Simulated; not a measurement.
in.yaml

```yaml
crystal:
  periodic: [false, false, false]
  atoms:
    - {symbol: N, position_ang: [0.000000, 0.000000, 1.119979]}
    - {symbol: C, position_ang: [0.000000, 0.000000, -0.025627]}
    - {symbol: H, position_ang: [0.000000, 0.000000, -1.094352]}
basis:
  gaussian: {orbitals: 6-31G}
magnetization: {spin_polarized: true, initial_magnetization: 2}
correlation: {method: ccsdt_q_b, electrons: outside_noble_gas}
```

```sh
$ dft run in.yaml --threads 1 --pin off --events-out ev --progress --plain --max-ram 2393MiB
```

The program prints:

```
447 factors; integrals over basis functions are off by at most 4.1e-8 eV
mean field evaluation 1: about -2518.4579 eV, gradient 1.1e1 eV
mean field evaluation 2: about -2518.4678 eV, gradient 1.1e1 eV
mean field evaluation 4: about -2519.2588 eV, gradient 1.3e0 eV
mean field evaluation 8: about -2519.2808 eV, gradient 2.2e-2 eV
mean field evaluation 16: about -2520.2465 eV, gradient 4.3e-1 eV
mean field evaluation 32: about -2518.4579 eV, gradient 1.1e1 eV
mean field evaluation 64: about -2520.2528 eV, gradient 2.0e-1 eV
mean field evaluation 96: about -2515.0089 eV, gradient 3.1e-1 eV
mean field evaluation 128: about -2519.2807 eV, gradient 1.8e-1 eV
mean field evaluation 160: about -2519.0373 eV, gradient 1.1e-3 eV
...
cycle  23  -5.01965326 eV  change    2.2e-6 eV  update   4.1e-7
cycle  24  -5.01965320 eV  change    5.7e-8 eV  update   2.4e-7
cycle  25  -5.01965357 eV  change   -3.6e-7 eV  update   1.5e-7
cycle  26  -5.01965480 eV  change   -1.2e-6 eV  update   1.3e-7
cycle  27  -5.01965472 eV  change    7.8e-8 eV  update   1.6e-7
cycle  28  -5.01965462 eV  change    1.1e-7 eV  update   9.4e-8
cycle  29  -5.01965464 eV  change   -2.6e-8 eV  update   1.1e-7
cycle   1  -5.01965447 eV  update   9.5e-8
cycle   2  -5.01965450 eV  change   -3.3e-8 eV  update   6.3e-8
cycle   3  -5.01965457 eV  change   -7.2e-8 eV  update   4.6e-8
perturbative correction -0.00831654 eV, -0.0003056274 hartree
WARN: these amplitudes may be one of several solutions (largest doubles amplitude 0.98, level shift 0.00 eV)
Total energy: -2525.28208909 eV, -92.8024050763 hartree
```

Ran on 1 thread of Arm Neoverse V1, shared host: 10 s wall, 0.13 GiB peak host memory.
